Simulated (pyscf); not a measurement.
Elementary routes open to H• + HO–OH in the gas phase (doublet surface):
A. H₂O + OH• (O–O broken; H–O formed)
B. H₂ + •O–OH (H–O broken; H–H formed)

Structures and frequencies: ωB97X-D3(BJ)/def2-SVP in PySCF.

Q: Rank the routes by free-energy barrier at 600 K, lowest first, for ωB97M-D3(BJ)/def2-TZVP energies (ideal gas, 1 atm, RRHO with modes under 100 cm⁻¹ raised to 100, one conformer, R ln 2 for chiral ones without a mode under 150 cm⁻¹).

A: B (74.5 kJ/mol), A (79.3 kJ/mol)

At this level route B has the lowest barrier, ahead of the next by 4.8 kJ/mol. That gap is too small to settle the order, and measured kinetics favour A. The most stable products are those of A (ΔG = -288.7 kJ/mol), whose barrier is 4.8 kJ/mol higher: with this functional the kinetic and the thermodynamic product differ at 600 K. At 1200 K A takes the lead. A: On the product side the descent ends in a complex, 27.7 kJ/mol under the separated species and 347.1 kJ/mol under the saddle at ωB97X-D3(BJ)/def2-TZVP. Only these routes are compared; each barrier is that of the saddle found, and lower ones may exist. Left out: tunnelling, orbital degeneracy and the spin-orbit lowering of OH.
